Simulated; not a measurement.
Two isomers of C5H8: A = `C#CCCC`, B = `C=C=CCC`.

Gas-phase electronic energies from the program, PBE0-D4/def2-TZVP geometries. CCSD(T)/CBS adds triple-zeta CCSD(T) − MP2 to the extrapolated MP2 energy (def2 sets, frozen cores). Functionals use def2-TZVPP. B3LYP here is the variant with VWN-RPA as its local correlation; programs differ in this. One conformer a species, not always the lowest.

Q: Which isomer does CCSD(T)/CBS put lower? Give the gap. (An estimate is asked.)

A: Computed: B, by 1.3 kJ/mol. So small a gap doesn't settle the order.

Q: Give E(B) − E(A) in kJ/mol with PBE-D4, CCSD/def2-TZVPP, PBE0-D4, CCSD(T)/def2-SVP, CCSD(T)/def2-TZVPP, B3LYP-D4, MP2/def2-TZVPP. (Best estimate.)

A: Computed: PBE-D4 -23.8, CCSD/def2-TZVPP -0.9, PBE0-D4 -17.3, CCSD(T)/def2-SVP -4.1, CCSD(T)/def2-TZVPP -2.5, B3LYP-D4 -18.2, MP2/def2-TZVPP 9.8. The order is the other way round with MP2/def2-TZVPP.

Q: Does the order hold for the free energy at 298.15 K (harmonic terms from PBE0-D4)? (An estimate is asked.)

A: The calculation gave: Yes: G(B) − G(A) = -3.3 kJ/mol, for one conformer each.

Largest T1 diagnostic: 0.011.

From PBE to PBE0 (25 % exact exchange), in def2-TZVPP and without D4, E(B) − E(A) moves by +6.6 kJ/mol. Leaving LDA and LC-ωPBE aside and taking each functional with its dispersion term where it has one, the values, not all of them listed here, spread over 21.1 kJ/mol, from PBE-D4 to PBE-QIDH.

Wall times of runs on species here (13 atoms): LC-wPBE/def2-TZVPP single point (2 runs), 2.2 to 2.5 s each; PBE0-D4/def2-TZVPP single point (2 runs), 2.6 to 2.7 s each; PBE0-D4/def2-TZVP relaxation (2 runs), 19 to 32 s each; CCSD(T)/def2-TZVPP single point (2 runs), 2.8 to 2.9 min each. They ran on 4 threads of Arm Neoverse V1 or Arm Neoverse V2. The hosts were shared, so the times are rough. The program was a development build.
